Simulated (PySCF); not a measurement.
# H2CO (formaldehyde): levels of theory compared

We compute a comparison of 6 runs (HF/STO-3G, HF/3-21G, B3LYP/6-31G*, B2PLYP/def2-TZVPP, wB97X/def2-TZVPP, SCS-MP2/def2-TZVPP) of H2CO (formaldehyde). Input form: a Python script.

The calculation is run with PySCF 2.14.0.

1 further run of the same task is left out (set aside as unsound or not needed). Runs told in other sessions of the task aren't counted.

### 1 The molecule

H2CO has 4 atoms, charge 0, and is taken as a singlet. SMILES: `C=O`. Geometry: relaxed at PBE0-D4/def2-TZVP.

Bond lengths: C1–O2 1.195 Å, C1–H3 1.109 Å, C1–H4 1.109 Å. Angles: O2–C1–H3 122.0°, O2–C1–H4 122.0°, H3–C1–H4 116.0°.

### 2 The energy at HF/STO-3G (run 1)

run.py

```python
# C=O
from pyscf import gto, scf

mol = gto.M(
    atom=[
    ('C', (-0.002800, -0.002200, -0.003300)),
    ('O', (0.692000, 0.544400, 0.801300)),
    ('H', (-0.544800, 0.559700, -0.790500)),
    ('H', (-0.144300, -1.101900, -0.007500)),
],
    max_memory=1860,
    charge=0,
    verbose=3,
    basis='sto-3g',
)

hf = scf.RHF(mol)
hf.conv_tol = 1e-10
hf.kernel()
if not hf.converged:
    hf = hf.newton().run(hf.mo_coeff, hf.mo_occ)

etot = hf.e_tot
print('E(%s) = %.9f' % ('HF', etot))
```

Run with:

```
$ OMP_NUM_THREADS=1 python run.py
```

Output:

```text
converged SCF energy = -112.353177641695
E(HF) = -112.353177642
```

It took 0.62 s on 1 thread of Arm Neoverse V1, shared host; peak memory 0.099 GiB.

### 3 A single-point energy at HF/3-21G (run 2)

job.py

```python
from pyscf import gto, scf

system = gto.M(
    atom='C -0.002800 -0.002200 -0.003300; O 0.692000 0.544400 0.801300; H -0.544800 0.559700 -0.790500; H -0.144300 -1.101900 -0.007500',
    max_memory=1860,
    verbose=4,
    spin=0,
    basis='3-21g',
)

mf = scf.RHF(system)
mf.conv_tol = 1e-10
mf.kernel()
if not mf.converged:
    mf = mf.newton().run(mf.mo_coeff, mf.mo_occ)

energy = mf.e_tot
print('Final energy', energy)
```

Run with:

```
$ OMP_NUM_THREADS=1 python job.py
```

Output:

```text
PySCF version 2.14.0

[INPUT] num. atoms = 4
[INPUT] num. electrons = 16
[INPUT] charge = 0
[INPUT] spin (= nelec alpha-beta = 2S) = 0
[INPUT] symmetry False subgroup None
[INPUT] Mole.unit = angstrom
[INPUT] Symbol           X                Y                Z      unit          X                Y                Z       unit  Magmom
[INPUT]  1 C     -0.002800000000  -0.002200000000  -0.003300000000 AA   -0.005291233149  -0.004157397474  -0.006236096211 Bohr   0.0
[INPUT]  2 O      0.692000000000   0.544400000000   0.801300000000 AA    1.307690478199   1.028766902213   1.514237543614 Bohr   0.0
[INPUT]  3 H     -0.544800000000   0.559700000000  -0.790500000000 AA   -1.029522792663   1.057679711919  -1.493828501469 Bohr   0.0
[INPUT]  4 H     -0.144300000000  -1.101900000000  -0.007500000000 AA   -0.272687479775  -2.082289216658  -0.014172945934 Bohr   0.0

nuclear repulsion = 31.4580732013033
number of shells = 14
number of NR pGTOs = 36
number of NR cGTOs = 22
basis = 3-21g
ecp = {}

******** <class 'pyscf.scf.hf.RHF'> ********
method = RHF
initial guess = minao
damping factor = 0
level_shift factor = 0
DIIS = <class 'pyscf.scf.diis.CDIIS'>
diis_start_cycle = 1
diis_space = 8
diis_damp = 0
SCF conv_tol = 1e-10
SCF conv_tol_grad = None
SCF max_cycles = 50
direct_scf = True
direct_scf_tol = 1e-13
Set gradient conv threshold to 1e-05
Initial guess from minao.
init E= -113.313816252611
  HOMO = -0.303705275273972  LUMO = 0.00943530294652284  gap/eV = 8.52099
cycle= 1 E= -113.113442234251  delta_E=  0.2  |g|= 0.655  |ddm|=  1.8
  HOMO = -0.332412616236446  LUMO = 0.127008125164037  gap/eV = 12.50148
cycle= 2 E= -113.162073655936  delta_E= -0.0486  |g|= 0.579  |ddm|= 0.824
  HOMO = -0.421453555918826  LUMO = 0.131198205412967  gap/eV = 15.03842
cycle= 3 E= -113.219279785319  delta_E= -0.0572  |g|= 0.0455  |ddm|= 0.41
  HOMO = -0.420068436564497  LUMO = 0.152835777572839  gap/eV = 15.58952
cycle= 4 E= -113.220446819225  delta_E= -0.00117  |g|= 0.0206  |ddm|= 0.0785
  HOMO = -0.427180465733584  LUMO = 0.149740433769553  gap/eV = 15.69882
cycle= 5 E= -113.220709597263  delta_E= -0.000263  |g|= 0.00857  |ddm|= 0.045
  HOMO = -0.428974049628157  LUMO = 0.150445678056353  gap/eV = 15.76681
cycle= 6 E= -113.220762364031  delta_E= -5.28e-05  |g|= 0.00152  |ddm|= 0.0248
  HOMO = -0.429229347367152  LUMO = 0.150771334992545  gap/eV = 15.78262
cycle= 7 E= -113.220763335975  delta_E= -9.72e-07  |g|= 0.000214  |ddm|= 0.00266
  HOMO = -0.429219210297488  LUMO = 0.150703300139789  gap/eV = 15.78050
cycle= 8 E= -113.220763359286  delta_E= -2.33e-08  |g|= 3.58e-05  |ddm|= 0.000544
  HOMO = -0.429210445324875  LUMO = 0.150709058845129  gap/eV = 15.78041
cycle= 9 E= -113.22076335999  delta_E= -7.04e-10  |g|= 4.23e-06  |ddm|= 0.000105
  HOMO = -0.429210641597072  LUMO = 0.150708675003903  gap/eV = 15.78041
cycle= 10 E= -113.220763359998  delta_E= -8.01e-12  |g|= 4.23e-07  |ddm|= 1e-05
  HOMO = -0.429210553226436  LUMO = 0.150708761758887  gap/eV = 15.78041
Extra cycle  E= -113.220763359998  delta_E= 2.84e-14  |g|= 1.3e-07  |ddm|= 5.9e-07
converged SCF energy = -113.220763359998
Final energy -113.22076335999759
```

It took 0.64 s on 1 thread of Arm Neoverse V1, shared host; peak memory 0.099 GiB.

Runs 3 to 5 aren't shown in full; the table further down has their settings and results.

### 4 A single-point energy at SCS-MP2/def2-TZVPP (run 6)

input.py

```python
# C=O
from pyscf import gto, scf, mp

molecule = gto.M(
    atom='''
C       -0.002800      -0.002200      -0.003300
O        0.692000       0.544400       0.801300
H       -0.544800       0.559700      -0.790500
H       -0.144300      -1.101900      -0.007500
''',
    max_memory=1860,
    charge=0,
    verbose=3,
    basis='def2-tzvpp',
)

calc0 = scf.RHF(molecule)
calc0.conv_tol = 1e-10
calc0.kernel()
if not calc0.converged:
    calc0 = calc0.newton().run(calc0.mo_coeff, calc0.mo_occ)

pt = mp.MP2(calc0, frozen=2).run()
energy = calc0.e_tot + 1.2 * pt.e_corr_os + pt.e_corr_ss / 3
print('Final energy', energy)
```

Run with:

```
$ OMP_NUM_THREADS=1 python input.py
```

Output:

```text
converged SCF energy = -113.917664026157
E(RMP2) = -114.310559768481  E_corr = -0.392895742323564
E(SCS-RMP2) = -114.307661336571  E_corr = -0.389997310413846
Final energy -114.30766133657097
```

It took 1.8 s on 1 thread of Arm Neoverse V1, shared host; peak memory 0.2 GiB.

### 5 All runs side by side

```tsv
run	level	integration grid	frozen core orbitals	energy (Eh)	dipole moment (D) of the reference	HOMO energy (eV)	LUMO energy (eV)	wall time
1	HF/STO-3G	–	–	-112.353178	1.50	-9.58	7.91	0.62 s
2	HF/3-21G	–	–	-113.220763	2.59	-11.68	4.10	0.64 s
3	B3LYP/6-31G* (spherical functions)	5	–	-114.497977	2.14	-7.27	-1.04	2.8 s
4	B2PLYP/def2-TZVPP	5	2	-114.468406	2.51	-9.42	0.39	8.1 s
5	wB97X/def2-TZVPP	5	–	-114.518719	2.40	-10.28	1.19	11 s
6	SCS-MP2/def2-TZVPP	–	2	-114.307661	2.76	-12.00	3.04	1.8 s
```

### 6 Outcome

| quantity | value |
| --- | --- |
| run 6: total energy | -114.30766 Eh |
| run 6: dipole moment (Hartree–Fock density) | 2.76 D |
| run 6: HOMO energy (Hartree–Fock orbitals) | -12.00 eV |
| run 6: LUMO energy (Hartree–Fock orbitals) | 3.04 eV |
| run 6: HOMO–LUMO gap (Hartree–Fock orbitals) | 15.04 eV |
| run 6: correlation energy (2 core orbitals frozen) | -390.0 mEh |

**Reading.** Over runs 1, 2, 3, 4, 5 the dipole moment (its size) runs from 1.50 D (HF/STO-3G) to 2.59 D (HF/3-21G). Over runs 1, 2, 3, 4, 5 the HOMO–LUMO gap runs from 6.23 eV (B3LYP/6-31G*) to 17.49 eV (HF/STO-3G). The two ends differ in method and basis. Totals of different functionals can't be ranked against each other. In run 1 the basis is minimal, so the values are rough. All runs together took 25 s, the longest 11 s.
